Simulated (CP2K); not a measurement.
**GFN2-xTB run of N2 (nitrogen)**

Aim: the vertical electron affinity of N2 (nitrogen) at GFN2-xTB, from 2 runs. 

The results are computed with CP2K 2026.2.

1 further run of the same task is left out (it didn't finish).

## Step 1: The system as given

The species is N2 (2 atoms), meant as a singlet with charge 0. As SMILES, `N#N`. The coordinates come from a PBE0-D4/def2-TZVP relaxation.

Bond lengths: N1–N2 1.090 Å.

## Step 2: A single-point energy at GFN2-xTB

File molecule.inp:

```
&GLOBAL
 PROJECT_NAME molecule
 RUN_TYPE ENERGY
 PRINT_LEVEL MEDIUM
&END

&FORCE_EVAL
 METHOD Quickstep
 &DFT
  &QS
   METHOD XTB
   EPS_DEFAULT 1.0E-10
   &XTB
    GFN_TYPE TBLITE
    &TBLITE
     METHOD GFN2
    &END
    CHECK_ATOMIC_CHARGES F
   &END
  &END
  ! isolated system
  &POISSON
   PERIODIC NONE
   POISSON_SOLVER ANALYTIC
  &END
  &SCF
   SCF_GUESS ATOMIC
   EPS_SCF 1.0E-06
   MAX_SCF 150
   ADDED_MOS 2
   &DIAGONALIZATION
    ALGORITHM STANDARD
   &END
   &MIXING
    METHOD DIRECT_P_MIXING
    ALPHA 0.4
   &END
   &SMEAR ON
    METHOD FERMI_DIRAC
    ELECTRONIC_TEMPERATURE [K] 300
   &END
  &END
  ! extra output
  &PRINT
   &MOMENTS
    PERIODIC F
    REFERENCE COM
    MAX_MOMENT 1
   &END
   &MO ON
    ENERGIES T
    OCCUPATION_NUMBERS T
    NDIGITS 6
    &EACH
     QS_SCF 0
    &END
    ADD_LAST NUMERIC
   &END
   &HIRSHFELD OFF
   &END
  &END
 &END
 &SUBSYS
  ! box in angstrom
  &CELL
   ABC 10.9 10.3 10.5
   PERIODIC NONE
  &END
  &COORD
   UNIT bohr
   N      0.8796675    -0.2840258     0.4531563
   N     -0.8796675     0.2840258    -0.4531563
  &END
  &TOPOLOGY
   &CENTER_COORDINATES
   &END
  &END
 &END
&END
```

Launch:

```console
$ OMP_NUM_THREADS=1 cp2k.psmp -i molecule.inp -o molecule.out
```

The program printed:

```text
CP2K| version string:                                       CP2K version 2026.2
 CP2K| Input file name                                              molecule.inp

 GLOBAL| Basis set file name                                           BASIS_SET
 GLOBAL| Potential file name                                           POTENTIAL
 GLOBAL| Coordinate file name                                      __STD_INPUT__
 GLOBAL| Method name                                                        CP2K
 GLOBAL| Project name                                                   molecule
 GLOBAL| Run type                                                         ENERGY
 GLOBAL| FFT library                                                       FFTW3
 GLOBAL| Diagonalization library                                       ScaLAPACK
 GLOBAL| Global print level                                               MEDIUM
 GLOBAL| Total number of message passing processes                             1
 GLOBAL| Number of threads for this process                                    1
 GLOBAL| CPU model name                                                  UNKNOWN

 CELL| Volume [angstrom^3]:                                          1178.835000
 CELL| Vector a [angstrom]:      10.900     0.000     0.000   |a| =    10.900000
 CELL| Vector b [angstrom]:       0.000    10.300     0.000   |b| =    10.300000
 CELL| Vector c [angstrom]:       0.000     0.000    10.500   |c| =    10.500000
 CELL| Angle (b,c), alpha [degree]:                                    90.000000
 CELL| Angle (a,c), beta  [degree]:                                    90.000000
 CELL| Angle (a,b), gamma [degree]:                                    90.000000
 CELL| Numerically orthorhombic:                                             YES
 CELL| Periodicity                                                          NONE

 GENERATE|  Preliminary Number of Bonds generated:                             0
 GENERATE|  Achieved consistency in connectivity generation.

                  #####   #####        #     #   #     #       #
                 #     # #     #      #    ##### #     #   # #####  ####
                 #     # #           #       #   ###   #       #   #    #
                 #     #  #####     #        #   #  #  #   #   #   ######
                 #   # #       #   #         #   #   # #   #   #   #
                 #    #  #     #  #          #   #  #  # # #   #    #   #
                  #### #  #####  #           #   ###   ##  #   #     ###

                                   GFN2-xTB
                                 Version 0.0
                            Johann V. Pototschnig

 xTB| Parameter file                                             xTB1_parameters
 xTB| Basis expansion STO-NG                                                   6
 xTB| Basis expansion STO-NG for Hydrogen                                      4
 xTB| Repulsive pair potential accuracy                               0.1000E-09
 xTB| Repulsive enhancement factor                                      0.000000
 xTB| Halogen interaction potential                                            T
 xTB| Halogen interaction potential cutoff radius                         20.000
 xTB| Nonbonded interactions                                                   F
 xTB| vdW potential type:                                              DFTD3(BJ)
 xTB| D3 Dispersion: Parameter                                         dftd3.dat
 xTB| Huckel constants ks kp kd                        1.850     2.250     2.000
 xTB| Huckel constants ksp k2sh                                  2.080     2.850
 xTB| Mataga-Nishimoto exponent                                            2.000
 xTB| Repulsion potential exponent                                         1.500
 xTB| Coordination number scaling kcn(s) kcn(p) kc     0.006    -0.003    -0.005
 xTB| Electronegativity scaling                                           -0.007
 xTB| Halogen potential scaling kxr kx2                          1.300     0.440
 xTB| SCC mixer:                                                       AUTO
 xTB| tblite accuracy:                                                 1.000E+00
 xTB| tblite SCC mixer damping:                                            0.400
 xTB| tblite SCC mixer iterations:                                           250
 xTB| tblite SCC mixer memory:                                               250
 xTB| tblite SCC mixer solver:                                         GVD
 xTB| tblite SCC mixer omega0:                                         1.000E-02
 xTB| tblite SCC mixer min weight:                                     1.000E+00
 xTB| tblite SCC mixer max weight:                                     1.000E+05
 xTB| tblite SCC mixer weight factor:                                  1.000E-02

 ATOMIC KIND INFORMATION

  1. Atomic kind: N                                     Number of atoms:       2

     Orbital Basis Set                                                 N _STO-4G

       Number of orbital shell sets:                                           2
       Number of orbital shells:                                               2
       Number of primitive Cartesian functions:                                8
       Number of Cartesian basis functions:                                    4
       Number of spherical basis functions:                                    4
       Norm type:                                                              3

     AE Potential information for                                       Nitrogen
       Gaussian exponent of the core charge distribution:               3.555556
       Electronic configuration (s p d ...):                       2   3   0   0

 MOLECULE KIND INFORMATION

 All atoms are their own molecule, skipping detailed information

 TOTAL NUMBERS AND MAXIMUM NUMBERS

  Total number of            - Atomic kinds:                                   1
                             - Atoms:                                          2
                             - Shell sets:                                     4
                             - Shells:                                         4
                             - Primitive Cartesian functions:                 16
                             - Cartesian basis functions:                      8
                             - Spherical basis functions:                      8

  Maximum angular momentum of the orbital basis functions:                     1

 MODULE QUICKSTEP: ATOMIC COORDINATES IN ANGSTROM

   Atom Kind Element         X             Y             Z       Z(eff)     Mass
      1    1 N     7      5.915500      4.999700      5.489800   5.0000  14.0067
      2    1 N     7      4.984500      5.300300      5.010200   5.0000  14.0067

 SCF PARAMETERS         Density guess:                                    ATOMIC
                        --------------------------------------------------------
                        max_scf:                                             150
                        max_scf_history:                                       0
                        max_diis:                                              4
                        --------------------------------------------------------
                        eps_scf:                                        1.00E-06
                        eps_scf_history:                                0.00E+00
                        eps_diis:                                       1.00E-01
                        eps_eigval:                                     1.00E-05
                        --------------------------------------------------------
                        level_shift [a.u.]:                             0.000000
                        added MOs                                         3    0
                        --------------------------------------------------------
                        Mixing method:                           DIRECT_P_MIXING
                        --------------------------------------------------------
                        Smear method:                                FERMI_DIRAC
                        Electronic temperature [K]:                        300.0
                        Electronic temperature [a.u.]:                  9.50E-04
                        Accuracy threshold:                             1.00E-10
                        --------------------------------------------------------
                        No outer SCF

 PW_GRID| Information for grid number                                          1
 PW_GRID| Cutoff [a.u.]                                                      1.0
 PW_GRID| spherical cutoff:                                                   NO
 PW_GRID|   Bounds   1             -4       4                Points:           9
 PW_GRID|   Bounds   2             -4       4                Points:           9
 PW_GRID|   Bounds   3             -4       4                Points:           9
 PW_GRID| Volume element (a.u.^3)   10.91         Volume (a.u.^3)      7955.1730
 PW_GRID| Grid span                                                    FULLSPACE

 POISSON| Solver                                                        ANALYTIC
 POISSON| Periodicity                                                       NONE

 Extrapolation method: initial_guess

 Number of electrons:                                                         10
 Number of occupied orbitals:                                                  5
 Number of molecular orbitals:                                                 8

 Number of orbital functions:                                                  8
 Number of independent orbital functions:                                      8

 SCF WAVEFUNCTION OPTIMIZATION

  Step     Update method      Time    Convergence         Total energy    Change
  ------------------------------------------------------------------------------
     1 TBLite/Diag 0.40E+00    0.0     0.09205732        -5.7636288055 -5.76E+00
     2 TBLite/Diag 0.40E+00    0.0     0.00561554        -5.7636933339 -6.45E-05
     3 TBLite/Diag 0.40E+00    0.0     0.00656757        -5.7637198069 -2.65E-05
     4 TBLite/Diag 0.40E+00    0.0     0.00000206        -5.7637198069 -1.12E-11
     5 TBLite/Diag 0.40E+00    0.0     0.00000338        -5.7637198069 -7.02E-12
     6 TBLite/Diag 0.40E+00    0.0     3.5814E-11        -5.7637198069 -2.66E-15

  *** SCF run converged in     6 steps ***

  Core Hamiltonian energy:                                     -5.88338884240140
  Repulsive potential energy:                                   0.09255398625287
  Electrostatic energy:                                         0.02737077163574
  Self-consistent dispersion energy:                           -0.00025572239789
  Non-self consistent dispersion energy:                        0.00000000000000
  Correction for halogen bonding:                               0.00000000000000
  Electronic entropic energy:                                  -0.00000000000000
  Fermi energy:                                                -0.32926195197461

  Total energy:                                                -5.76371980691069
  Total energy (extrapolated to T->0):                         -5.76371980691069

 MULLIKEN POPULATION ANALYSIS

  # Atom   Element   Kind        Atomic population                    Net charge
       1     N          1                 5.000000                      0.000000
       2     N          1                 5.000000                      0.000000
 # Total charge                          10.000000                      0.000000

 TB_DIPOLE| Dipole type                                             non-periodic
 TB_DIPOLE| Ref. Point [Bohr]      10.29900742       9.73208958       9.92106220
 TB_DIPOLE| Moment [a.u.]           0.00000000       0.00000000       0.00000000
 TB_DIPOLE| Moment [Debye]          0.00000000       0.00000000       0.00000000
 TB_DIPOLE| Derivative [a.u.]       0.00000000       0.00000000       0.00000000

 MO| EIGENVALUES AND OCCUPATION NUMBERS
 MO|
 MO|  Index      Eigenvalue [a.u.]        Eigenvalue [eV]             Occupation
 MO|      1              -0.719348             -19.574467               2.000000
 MO|      2              -0.575290             -15.654449               2.000000
 MO|      3              -0.575290             -15.654449               2.000000
 MO|      4              -0.569794             -15.504894               2.000000
 MO|      5              -0.449468             -12.230642               2.000000
 MO|      6              -0.295019              -8.027872               0.000000
 MO|      7              -0.295019              -8.027872               0.000000
 MO|      8               0.814977              22.176658               0.000000
 MO| Sum:                                                              10.000000
 MO| E(Fermi):           -0.329262 a.u.         -8.959673 eV
 MO| Band gap:            0.154449 a.u.          4.202770 eV

 ENERGY| Total FORCE_EVAL ( QS ) energy [hartree]             -5.763719806910687

 MEMORY| Estimated peak process memory [MiB]                                 139

 -------------------------------------------------------------------------------
 ----                             MULTIGRID INFO                            ----
 -------------------------------------------------------------------------------
 total grid count     :            72              cutoff [a.u.]            1.00

 -------------------------------------------------------------------------------
 -                                                                             -
 -                                T I M I N G                                  -
 -                                                                             -
 -------------------------------------------------------------------------------
 SUBROUTINE                       CALLS  ASD         SELF TIME        TOTAL TIME
                                MAXIMUM       AVERAGE  MAXIMUM  AVERAGE  MAXIMUM
 CP2K                                 1  1.0    0.003    0.003    0.015    0.015
 qs_energies                          1  2.0    0.000    0.000    0.009    0.009
 scf_env_do_scf                       1  3.0    0.000    0.000    0.007    0.007
 scf_env_do_scf_inner_loop            6  4.0    0.001    0.001    0.007    0.007
 qs_scf_new_mos                       6  5.0    0.000    0.000    0.005    0.005
 calculate_dm_sparse                  7  6.0    0.000    0.000    0.004    0.004
 cp_dbcsr_plus_fm_fm_t                7  7.0    0.000    0.000    0.004    0.004
 dbcsr_multiply_generic               7  8.0    0.000    0.000    0.003    0.003
 qs_init_subsys                       1  2.0    0.001    0.001    0.003    0.003
 make_m2s                            14  9.0    0.000    0.000    0.001    0.001
 scf_c_write_parameters               1  3.0    0.001    0.001    0.001    0.001
 copy_dbcsr_to_fm                    13  6.2    0.000    0.000    0.001    0.001
 init_scf_run                         1  3.0    0.000    0.000    0.001    0.001
 scf_env_initial_rho_setup            1  4.0    0.000    0.000    0.001    0.001
 calculate_first_density_matrix       1  5.0    0.000    0.000    0.001    0.001
 -------------------------------------------------------------------------------

 -------------------------------------------------------------------------------
```

It took 0.24 s on 1 thread of Arm Neoverse V1, shared host.

[end of part 1 of 2]
